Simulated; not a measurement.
Input file:

```yaml
crystal:
  periodic: [false, false, false]
  atoms:
    - {symbol: Ge, position_ang: [0.000000, -0.064750, 1.201033]}
    - {symbol: Ge, position_ang: [0.000000, 0.060228, -1.202385]}
    - {symbol: H, position_ang: [0.000000, 1.780603, 1.752530]}
    - {symbol: H, position_ang: [0.000000, -1.454700, -1.655132]}
basis:
  gaussian: {orbitals: cc-pVDZ}
magnetization: {spin_polarized: true, initial_magnetization: 2}
correlation: {method: ccsdt_q, electrons: outside_noble_gas}
```

```sh
$ dft run in.yaml --threads 1 --pin off --events-out ev --progress --plain --max-ram 2393MiB
```

Log:

```
1285 factors; integrals over basis functions are off by at most 1.2e-7 eV
mean field evaluation 1: about -112974.1977 eV, gradient 6.4e0 eV
mean field evaluation 2: about -112974.2178 eV, gradient 6.4e0 eV
mean field evaluation 4: about -112974.8484 eV, gradient 9.8e-1 eV
mean field evaluation 8: about -112974.8730 eV, gradient 2.1e-2 eV
mean field evaluation 16: about -112974.8245 eV, gradient 9.8e-1 eV
mean field evaluation 32: about -112974.8730 eV, gradient 4.4e-3 eV
mean field evaluation 64: about -112974.6839 eV, gradient 1.5e0 eV
mean field evaluation 96: about -112973.0186 eV, gradient 2.8e-2 eV
mean field evaluation 128: about -112972.8694 eV, gradient 1.0e-2 eV
mean field evaluation 160: about -112971.7705 eV, gradient 4.2e-1 eV
...
cycle  11  -5.31223256 eV  change   -1.2e-4 eV  update   1.5e-4
cycle  12  -5.31231842 eV  change   -8.6e-5 eV  update   8.3e-5
cycle  13  -5.31240930 eV  change   -9.1e-5 eV  update   4.2e-5
cycle  14  -5.31241721 eV  change   -7.9e-6 eV  update   2.1e-5
cycle  15  -5.31239436 eV  change    2.3e-5 eV  update   1.1e-5
cycle  16  -5.31239099 eV  change    3.4e-6 eV  update   5.4e-6
cycle  17  -5.31239166 eV  change   -6.6e-7 eV  update   3.0e-6
cycle  18  -5.31239355 eV  change   -1.9e-6 eV  update   1.6e-6
cycle  19  -5.31239521 eV  change   -1.7e-6 eV  update   8.8e-7
cycle  20  -5.31239534 eV  change   -1.3e-7 eV  update   4.6e-7
perturbative correction -0.01384342 eV, -0.0005087362 hartree
Total energy: -112980.19922265 eV, -4151.9457407027 hartree
```

Ran on 1 thread of Intel Xeon Platinum 8259CL, shared host: 42 s wall, 0.33 GiB peak host memory.
